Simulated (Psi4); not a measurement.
# C2H3F2 (SMILES [CH2]C(F)F): a chain of runs

Wanted: a structure relaxation (doublet C2H3F2, U-wB97X-D/def2-SVPD), then a single-point energy (singlet [C2H3F2]+, wB97X-D/def2-SVPD), then a geometry optimisation (singlet [C2H3F2]+, wB97X-D/def2-SVPD), then a single-point energy (singlet [C2H3F2]−, wB97X-D/def2-SVPD), then a geometry optimisation (singlet [C2H3F2]−, wB97X-D/def2-SVPD) of C2H3F2. 

The calculation is run with Psi4 1.11.

## 1. The structure to begin with

The species is C2H3F2 (7 atoms), meant as a doublet with charge 0. SMILES: `[CH2]C(F)F`. Geometry: relaxed at PBE0-D4/def2-TZVP. This is one conformer, not always the lowest. The run starts from this shape.

Bond lengths: C1–C2 1.473 Å, C2–F3 1.362 Å, C2–F4 1.361 Å, C1–H5 1.081 Å, C1–H6 1.081 Å, C2–H7 1.100 Å. Angles: C1–C2–F3 110.7°, C1–C2–F4 110.7°, F3–C2–F4 107.7°, C1–C2–H7 113.7°, F3–C2–H7 106.8°, F4–C2–H7 106.9°, C2–C1–H5 119.5°, C2–C1–H6 119.4°, H5–C1–H6 120.7°.

## 2. A structure relaxation at U-wB97X-D/def2-SVPD (density fitting) (run 1)

File job.dat:

```
memory 1.6 GB

molecule molecule1 {
  0 2
  C
  C 1 R2
  F 2 R3 1 A3
  F 2 R4 3 A4 1 D4
  H 1 R5 2 A5 4 D5
  H 1 R6 5 A6 2 D6
  H 2 R7 4 A7 3 D7

  R2 = 1.473422
  R3 = 1.361755
  A3 = 110.69043
  R4 = 1.361048
  A4 = 107.7248
  D4 = -121.1503
  R5 = 1.080507
  A5 = 119.46447
  D5 = -32.2473
  R6 = 1.080504
  A6 = 120.73329
  D6 = 172.51248
  R7 = 1.099872
  A7 = 106.89025
  D7 = 114.49463
  symmetry c1
}

set {
  basis def2-SVPD
  reference uks
}

e_tot, wfn = optimize("wb97x-d", return_wfn=True)
```

Run with:

```sh
$ psi4 job.dat job.out -n 1
```

job.out:

```text
[...]
  Running in c1 symmetry.
[...]
  Nuclear repulsion =  124.039883090194010
[...]
  Multiplicity = 2
[...]
  Nalpha       = 17
  Nbeta        = 16
[...]
    Number of basis functions: 110
[...]
   @DF-UKS iter   1:  -277.27089123459456   -4.47379e-01   4.12610e-03 DIIS/ADIIS
[...]
   @DF-UKS iter   7:  -277.36073908158045   -1.62572e-11   8.94394e-09 DIIS
[...]
   @S^2 Observed:                7.541516517E-01
[...]
  @DF-UKS Final Energy:  -277.36073908158045
   => Energetics <=
    Nuclear Repulsion Energy =            123.6740430110685480
    One-Electron Energy =                -627.8148539891139990
    Two-Electron Energy =                 249.7143938868403552
    DFT Exchange-Correlation Energy =     -22.9329624669865453
    Empirical Dispersion Energy =          -0.0013595233887641
    VV10 Nonlocal Energy =                  0.0000000000000000
    Total Energy =                       -277.3607390815804479
[...]
 Multipole Moments:
 ------------------------------------------------------------------------------------
     Multipole            Electronic (a.u.)      Nuclear  (a.u.)        Total (a.u.)
 ------------------------------------------------------------------------------------
 L = 1.  Multiply by 2.5417464519 to convert [e a0] to [Debye]
 Dipole X            :          1.6517359           -2.2267751           -0.5750392
 Dipole Y            :         -0.9657892            1.3045984            0.3388092
 Dipole Z            :          3.6000792           -4.2232822           -0.6232030
 Magnitude           :                                                    0.9131504
[...]
  -Total Gradient:
     Atom            X                  Y                   Z
    ------   -----------------  -----------------  -----------------
       1       -0.000016943123    -0.000012154182     0.000039828358
       2       -0.000012568403    -0.000029634529     0.000004810881
       3       -0.000031584520     0.000053126505    -0.000029474343
       4       -0.000023298577     0.000014188005    -0.000042025186
       5       -0.000041510833     0.000003326041    -0.000061030356
       6       -0.000024887220    -0.000014580826    -0.000042999053
       7       -0.000036816549     0.000041083911    -0.000031435326
[...]
```

Standard output:

```text
Optimizer: Optimization complete!
```

Run time: 37 s. Hardware: 1 thread of Intel Xeon 6975P-C (Granite Rapids), shared host; peak memory 0.82 GiB.

Steps, from the record of the run:

| step | energy from the first frame kept (eV) | largest force (eV/Å) |
| --- | --- | --- |
| 0 | 0.0000 | 0.2975 |
| 1 | -0.0043 | 0.0368 |
| 2 | -0.0044 | 0.0155 |
| 3 | -0.0044 | 0.0038 |

After the run. Bond lengths: C1–C2 1.481 Å, C2–F3 1.364 Å, C2–F4 1.363 Å, C1–H5 1.088 Å, C1–H6 1.089 Å, C2–H7 1.106 Å. Angles: C1–C2–F3 110.7°, C1–C2–F4 110.7°, F3–C2–F4 107.7°, C1–C2–H7 113.9°, F3–C2–H7 106.8°, F4–C2–H7 106.8°, C2–C1–H5 119.4°, C2–C1–H6 119.4°, H5–C1–H6 121.0°.

## 3. The singlet cation: a single-point energy at wB97X-D/def2-SVPD (density fitting) (run 2)

File job.inp:

```
memory 1600 mb

molecule molecule1 {
  1 1
  C     -0.470475     0.748626    -0.025711
  C      0.350333    -0.483592    -0.010035
  F      0.501644    -0.945607     1.264422
  F     -0.245666    -1.468346    -0.740309
  H     -1.078422     0.975245    -0.899660
  H     -0.386817     1.456197     0.797300
  H      1.367354    -0.349138    -0.423200
  symmetry c1
}

set {
  basis def2-SVPD
}

energy_value = energy("wb97x-d")
```

Run with:

```sh
$ psi4 job.inp job.out -n 1
```

job.out:

```text
[...]
  Running in c1 symmetry.
[...]
  Nuclear repulsion =  123.674027622697594
[...]
  Multiplicity = 1
[...]
  Nalpha       = 16
  Nbeta        = 16
[...]
    Number of basis functions: 110
[...]
   @DF-RKS iter   1:  -276.92096917946822   -1.21413e-01   3.71946e-03 DIIS/ADIIS
[...]
   @DF-RKS iter   9:  -276.98908050487194   -2.53175e-07   7.45505e-07 DIIS
[...]
    Orbital Energies [Eh]
    ---------------------
    Doubly Occupied:
       1A    -25.074181     2A    -25.073236     3A    -10.753142
       4A    -10.744597     5A     -1.585833     6A     -1.521679
       7A     -1.182580     8A     -1.013040     9A     -0.907956
      10A     -0.903902    11A     -0.889375    12A     -0.845338
      13A     -0.754638    14A     -0.749940    15A     -0.726422
      16A     -0.697612
[...]
  @DF-RKS Final Energy:  -276.98908050487194
   => Energetics <=
    Nuclear Repulsion Energy =            123.6740276226975936
    One-Electron Energy =                -618.9582187450039328
    Two-Electron Energy =                 241.0347879008797065
    DFT Exchange-Correlation Energy =     -22.7383177598660708
    Empirical Dispersion Energy =          -0.0013595235792570
    VV10 Nonlocal Energy =                  0.0000000000000000
    Total Energy =                       -276.9890805048719358
[...]
 Multipole Moments:
 ------------------------------------------------------------------------------------
     Multipole            Electronic (a.u.)      Nuclear  (a.u.)        Total (a.u.)
 ------------------------------------------------------------------------------------
 L = 1.  Multiply by 2.5417464519 to convert [e a0] to [Debye]
 Dipole X            :         -0.0136616           -0.3805494           -0.3942110
 Dipole Y            :         -2.0434232            4.8070826            2.7636594
 Dipole Z            :          0.5428670           -1.1152358           -0.5723688
 Magnitude           :                                                    2.8497056
[...]
```

Wall time 5.7 s (1 thread of Intel Xeon 6975P-C (Granite Rapids), shared host); peak memory 0.76 GiB.

## 4. The singlet cation: a geometry optimisation at wB97X-D/def2-SVPD (density fitting) (run 3)

File input.inp:

```
memory 1600 MB

molecule mol {
  1 1
  C     -0.470475     0.748626    -0.025711
  C      0.350333    -0.483592    -0.010035
  F      0.501644    -0.945607     1.264422
  F     -0.245666    -1.468346    -0.740309
  H     -1.078422     0.975245    -0.899660
  H     -0.386817     1.456197     0.797300
  H      1.367354    -0.349138    -0.423200
  units angstrom
  symmetry c1
}

set globals {
  geom_maxiter 50
}

e, wfn = opt('wb97x-d/def2-SVPD', return_wfn=True)
```

Run with:

```sh
$ psi4 -i input.inp -o input.out -n 1
```

input.out:

```text
[...]
  Running in c1 symmetry.
[...]
  Nuclear repulsion =  123.674027622697594
[...]
  Multiplicity = 1
[...]
  Nalpha       = 16
  Nbeta        = 16
[...]
    Number of basis functions: 110
[...]
   @DF-RKS iter   1:  -276.92096917946822   -1.21413e-01   3.71946e-03 DIIS/ADIIS
[...]
   @DF-RKS iter   8:  -277.08407993388283   -5.00222e-12   8.76077e-09 DIIS
[...]
    Orbital Energies [Eh]
    ---------------------
    Doubly Occupied:
       1A    -25.191872     2A    -25.191806     3A    -10.847053
       4A    -10.583819     5A     -1.739893     6A     -1.664316
       7A     -1.169608     8A     -1.058000     9A     -1.004151
      10A     -0.959233    11A     -0.925388    12A     -0.856302
      13A     -0.841659    14A     -0.796178    15A     -0.763936
      16A     -0.761985
[...]
  @DF-RKS Final Energy:  -277.08407993388283
   => Energetics <=
    Nuclear Repulsion Energy =            127.7997425984567315
    One-Electron Energy =                -625.5155210936543426
    Two-Electron Energy =                 243.4118866791584708
    DFT Exchange-Correlation Energy =     -22.7787542313355971
    Empirical Dispersion Energy =          -0.0014338865081159
    VV10 Nonlocal Energy =                  0.0000000000000000
    Total Energy =                       -277.0840799338828333
[...]
 Multipole Moments:
 ------------------------------------------------------------------------------------
     Multipole            Electronic (a.u.)      Nuclear  (a.u.)        Total (a.u.)
 ------------------------------------------------------------------------------------
 L = 1.  Multiply by 2.5417464519 to convert [e a0] to [Debye]
 Dipole X            :          0.2447886           -0.2597174           -0.0149288
 Dipole Y            :         -4.9756953            6.1941481            1.2184528
 Dipole Z            :          1.2354643           -1.5546432           -0.3191789
 Magnitude           :                                                    1.2596528
[...]
  -Total Gradient:
     Atom            X                  Y                   Z
    ------   -----------------  -----------------  -----------------
       1       -0.000058970124     0.000008967799     0.000004041046
       2        0.000000393443    -0.000098363028     0.000055836669
       3        0.000031837004    -0.000020811494    -0.000007537589
       4        0.000022446377    -0.000031056636    -0.000018928708
       5       -0.000059127415    -0.000029687515     0.000042647147
       6       -0.000075681377    -0.000033446518     0.000041257291
       7       -0.000049027018     0.000021568095     0.000019252531
[...]
```

Standard output:

```text
Optimizer: Optimization complete!
```

Wall time 1.8 min (1 thread of Intel Xeon 6975P-C (Granite Rapids), shared host); peak memory 0.82 GiB.

Steps, from the record of the run:

| step | energy from the first frame kept (eV) | largest force (eV/Å) |
| --- | --- | --- |
| 0 | 0.0000 | 3.1207 |
| 1 | -0.1364 | 1.1607 |
| 2 | -0.2246 | 2.2698 |
| 3 | -0.4622 | 2.8489 |
| 4 | -0.6127 | 4.0187 |
| 5 | -1.0860 | 2.4075 |
| 6 | 0.4341 | 14.4646 |
| 7 | -1.2772 | 6.3661 |
| 8 | -1.6442 | 5.2934 |
| 9 | -2.0226 | 3.9990 |
| 10 | -2.4043 | 1.4404 |
| 11 | -2.5332 | 0.6334 |
| 12 | -2.5480 | 1.1519 |
| 13 | -2.5758 | 0.4434 |
| 14 | -2.5843 | 0.1564 |
| 15 | -2.5847 | 0.0943 |
| 16 | -2.5849 | 0.0477 |
| 17 | -2.5851 | 0.0058 |

After the run. Bond lengths: C1–C2 1.446 Å, C2–F3 1.246 Å, C2–F4 1.246 Å, C1–H5 1.098 Å, C1–H6 1.098 Å, C1–H7 1.113 Å. Angles: C1–C2–F3 122.9°, C1–C2–F4 122.9°, F3–C2–F4 114.2°, C2–C1–H5 110.7°, C2–C1–H6 110.7°, C2–C1–H7 105.4°, H5–C1–H6 114.3°, H5–C1–H7 107.7°, H6–C1–H7 107.6°.

## 5. The singlet anion: a single-point energy at wB97X-D/def2-SVPD (density fitting) (run 4)

File c2h3f2.in:

```
memory 1600 mb

molecule geom {
  -1 1
  C     -0.470475     0.748626    -0.025711
  C      0.350333    -0.483592    -0.010035
  F      0.501644    -0.945607     1.264422
  F     -0.245666    -1.468346    -0.740309
  H     -1.078422     0.975245    -0.899660
  H     -0.386817     1.456197     0.797300
  H      1.367354    -0.349138    -0.423200
  symmetry c1
}

set reference rks

e, wfn = energy("wb97x-d/def2-SVPD", return_wfn=True)
```

Run with:

```sh
$ psi4 -n 1 c2h3f2.in c2h3f2.out
```

c2h3f2.out:

```text
[...]
  Running in c1 symmetry.
[...]
  Nuclear repulsion =  123.674027622697594
[...]
  Multiplicity = 1
[...]
  Nalpha       = 17
  Nbeta        = 17
[...]
    Number of basis functions: 110
[...]
   @DF-RKS iter   1:  -277.11780717034537   -3.18251e-01   6.41354e-03 ADIIS/DIIS
[...]
   @DF-RKS iter   9:  -277.37572868280955   -4.26554e-07   8.69649e-07 DIIS
[...]
    Orbital Energies [Eh]
    ---------------------
    Doubly Occupied:
       1A    -24.622107     2A    -24.620661     3A    -10.235065
       4A    -10.005697     5A     -1.130286     6A     -1.072538
       7A     -0.602938     8A     -0.489319     9A     -0.433637
      10A     -0.427961    11A     -0.358887    12A     -0.315809
      13A     -0.294851    14A     -0.284556    15A     -0.233630
      16A     -0.201431    17A     -0.003998
[...]
  @DF-RKS Final Energy:  -277.37572868280955
   => Energetics <=
    Nuclear Repulsion Energy =            123.6740276226975936
    One-Electron Energy =                -635.7412934719465056
    Two-Electron Energy =                 257.7471094784336856
    DFT Exchange-Correlation Energy =     -23.0542127884150503
    Empirical Dispersion Energy =          -0.0013595235792570
    VV10 Nonlocal Energy =                  0.0000000000000000
    Total Energy =                       -277.3757286828094948
[...]
 Multipole Moments:
 ------------------------------------------------------------------------------------
     Multipole            Electronic (a.u.)      Nuclear  (a.u.)        Total (a.u.)
 ------------------------------------------------------------------------------------
 L = 1.  Multiply by 2.5417464519 to convert [e a0] to [Debye]
 Dipole X            :          1.1861278           -0.3805494            0.8055784
 Dipole Y            :         -5.9333314            4.8070826           -1.1262488
 Dipole Z            :          1.1014558           -1.1152358           -0.0137800
 Magnitude           :                                                    1.3847681
[...]
```

Run time: 5.4 s. Hardware: 1 thread of Intel Xeon 6975P-C (Granite Rapids), shared host; peak memory 0.76 GiB.

## 6. The singlet anion: a structure relaxation at wB97X-D/def2-SVPD (density fitting) (run 5)

input.inp, as its differences from that of step 4:

```diff
@@ -1,5 +1,5 @@
-memory 1600 MB
+memory 1600 mb
 
-molecule mol {
-  1 1
+molecule {
+  -1 1
   C     -0.470475     0.748626    -0.025711
@@ -16,2 +16,3 @@
 set globals {
+  basis        def2-SVPD
   geom_maxiter 50
@@ -19,2 +20,2 @@
 
-e, wfn = opt('wb97x-d/def2-SVPD', return_wfn=True)
+optimize("wb97x-d")
```

Run with:

```sh
$ psi4 -i input.inp -o input.out -n 1
```

input.out:

```text
[...]
  Running in c1 symmetry.
[...]
  Nuclear repulsion =  123.674027622697594
[...]
  Multiplicity = 1
[...]
  Nalpha       = 17
  Nbeta        = 17
[...]
    Number of basis functions: 110
[...]
   @DF-RKS iter   1:  -277.11780717034537   -3.18251e-01   6.41354e-03 ADIIS/DIIS
[...]
   @DF-RKS iter   8:  -277.38926864435405   -1.76215e-12   5.38360e-09 DIIS
[...]
    Orbital Energies [Eh]
    ---------------------
    Doubly Occupied:
       1A    -24.616820     2A    -24.612665     3A    -10.241283
       4A    -10.024613     5A     -1.106013     6A     -1.053861
       7A     -0.618749     8A     -0.494791     9A     -0.417511
      10A     -0.413449    11A     -0.349386    12A     -0.305057
      13A     -0.285510    14A     -0.272485    15A     -0.229357
      16A     -0.217076    17A     -0.036877
[...]
  @DF-RKS Final Energy:  -277.38926864435405
   => Energetics <=
    Nuclear Repulsion Energy =            121.5614384889958899
    One-Electron Energy =                -631.6366626963869066
    Two-Electron Energy =                 255.7118066363614446
    DFT Exchange-Correlation Energy =     -23.0244559382712843
    Empirical Dispersion Energy =          -0.0013951350532082
    VV10 Nonlocal Energy =                  0.0000000000000000
    Total Energy =                       -277.3892686443540470
[...]
 Multipole Moments:
 ------------------------------------------------------------------------------------
     Multipole            Electronic (a.u.)      Nuclear  (a.u.)        Total (a.u.)
 ------------------------------------------------------------------------------------
 L = 1.  Multiply by 2.5417464519 to convert [e a0] to [Debye]
 Dipole X            :          1.5534651           -0.2658036            1.2876615
 Dipole Y            :         -5.7616285            5.0410367           -0.7205918
 Dipole Z            :          0.8675868           -1.2208369           -0.3532500
 Magnitude           :                                                    1.5172707
[...]
  -Total Gradient:
     Atom            X                  Y                   Z
    ------   -----------------  -----------------  -----------------
       1        0.000043641706     0.000038472720     0.000001386932
       2       -0.000168208415    -0.000079136328    -0.000257444301
       3       -0.000037627017    -0.000097271511     0.000120809255
       4        0.000011816546     0.000156878769     0.000077897644
       5       -0.000003021955     0.000001866138     0.000001633383
       6       -0.000012838618     0.000004799935    -0.000003511493
       7        0.000012239011     0.000003636082     0.000076642054
[...]
```

On the terminal:

```text
Optimizer: Optimization complete!
```

It took 68 s on 1 thread of Intel Xeon 6975P-C (Granite Rapids), shared host; peak memory 0.82 GiB.

Step by step:

| step | energy from the first frame kept (eV) | largest force (eV/Å) |
| --- | --- | --- |
| 0 | 0.0000 | 3.7795 |
| 1 | -0.1765 | 1.8504 |
| 2 | -0.2579 | 0.4581 |
| 3 | -0.3189 | 1.0710 |
| 4 | -0.3102 | 1.2381 |
| 5 | -0.3545 | 0.6894 |
| 6 | -0.3659 | 0.2991 |
| 7 | -0.3587 | 0.3170 |
| 8 | -0.3682 | 0.0492 |
| 9 | -0.3684 | 0.0166 |
| 10 | -0.3684 | 0.0163 |

After the run. Bond lengths: C1–C2 1.454 Å, C2–F3 1.420 Å, C2–F4 1.411 Å, C1–H5 1.106 Å, C1–H6 1.106 Å, C2–H7 1.119 Å. Angles: C1–C2–F3 112.3°, C1–C2–F4 112.2°, F3–C2–F4 105.2°, C1–C2–H7 122.7°, F3–C2–H7 100.9°, F4–C2–H7 101.7°, C2–C1–H5 108.5°, C2–C1–H6 108.6°, H5–C1–H6 108.0°.

## 7. What came out

| quantity | value |
| --- | --- |
| run 1, U-wB97X-D/def2-SVPD: total energy at the end | -277.36074 Eh |
| run 1, U-wB97X-D/def2-SVPD: dipole moment | 2.32 D |
| run 1, U-wB97X-D/def2-SVPD: HOMO energy (highest over α and β) | -9.27 eV |
| run 1, U-wB97X-D/def2-SVPD: LUMO energy (lowest over α and β) | -0.74 eV |
| run 1, U-wB97X-D/def2-SVPD: dispersion energy | -3.57 kJ/mol |
| run 1, U-wB97X-D/def2-SVPD: ⟨S²⟩ | 0.754 |
| singlet cation, run 2: total energy | -276.98908 Eh |
| singlet cation, run 2: HOMO energy | -18.98 eV |
| singlet cation, run 2: LUMO energy | -10.71 eV |
| singlet cation, run 2: HOMO–LUMO gap | 8.27 eV |
| singlet cation, run 2: dispersion energy | -3.57 kJ/mol |
| singlet cation, run 3: total energy at the end | -277.08408 Eh |
| singlet cation, run 3: HOMO energy | -20.73 eV |
| singlet cation, run 3: LUMO energy | -7.79 eV |
| singlet cation, run 3: HOMO–LUMO gap | 12.95 eV |
| singlet cation, run 3: dispersion energy | -3.76 kJ/mol |
| singlet anion, run 4: total energy | -277.37573 Eh |
| singlet anion, run 4: HOMO energy | -0.11 eV |
| singlet anion, run 4: LUMO energy | 6.93 eV |
| singlet anion, run 4: HOMO–LUMO gap (to an unbound level, set by the basis) | 7.04 eV |
| singlet anion, run 4: dispersion energy | -3.57 kJ/mol |
| singlet anion, run 5: total energy at the end | -277.38927 Eh |
| singlet anion, run 5: HOMO energy | -1.00 eV |
| singlet anion, run 5: LUMO energy | 6.83 eV |
| singlet anion, run 5: HOMO–LUMO gap (to an unbound level, set by the basis) | 7.84 eV |
| singlet anion, run 5: dispersion energy | -3.66 kJ/mol |
| adiabatic electron affinity (to the singlet anion, no zero-point term) | 0.776 eV |
| adiabatic ionisation energy (to the singlet cation, no zero-point term) | 7.528 eV |

The adiabatic electron affinity (to the singlet anion, no zero-point term) is 0.78 eV (17.9 kcal/mol). The adiabatic ionisation energy (to the singlet cation, no zero-point term) is 7.53 eV (174 kcal/mol). The second species lost a bond as it relaxed, so this leads to another structure. The optimisation (run 1, U-wB97X-D/def2-SVPD) took 4 steps and changed the energy by -0.004 eV. The optimisation (singlet cation, run 3) took 18 steps and changed the energy by -2.585 eV. Bonds broke or formed on the way. The optimisation (singlet anion, run 5) took 11 steps and changed the energy by -0.368 eV.
